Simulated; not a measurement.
The multiplicity was assumed; other spin states weren't computed.

B3LYP has the VWN-RPA correlation part, as in Gaussian. 

CoH12O6 (charge +2) (charge 2, multiplicity 4)

The numbers are results of B3LYP-D3(BJ)/def2-TZVP // PBE-D3(BJ)/def2-SVP, not measurements.

```json
{
  "highest_occupied_spin_orbital": "-15.81 eV",
  "charge on the central atom (Mulliken)": "0.98 e",
  "total_energy": "-1841.1808 Ha",
  "cost": "very roughly 4 core-minutes"
}
```

```xyz
19

Co    -0.0001    -0.0001     0.0000
O      2.0962    -0.0190    -0.1516
H      2.6736     0.7689    -0.2057
H      2.6751    -0.7676     0.0964
O     -0.0454     2.0889    -0.0247
H     -0.2073     2.7194     0.7053
H      0.1150     2.6228    -0.8287
O     -0.0357    -0.1420     2.0965
H      0.7171    -0.1601     2.7210
H     -0.8293     0.0771     2.6251
O     -2.0966     0.0186     0.1516
H     -2.6755     0.7676    -0.0951
H     -2.6738    -0.7696     0.2037
O      0.0453    -2.0892     0.0245
H     -0.1122    -2.6227     0.8293
H      0.2066    -2.7201    -0.7052
O      0.0353     0.1420    -2.0963
H      0.8293    -0.0752    -2.6252
H     -0.7174     0.1602    -2.7209
```
Charge +2, spin multiplicity 4.
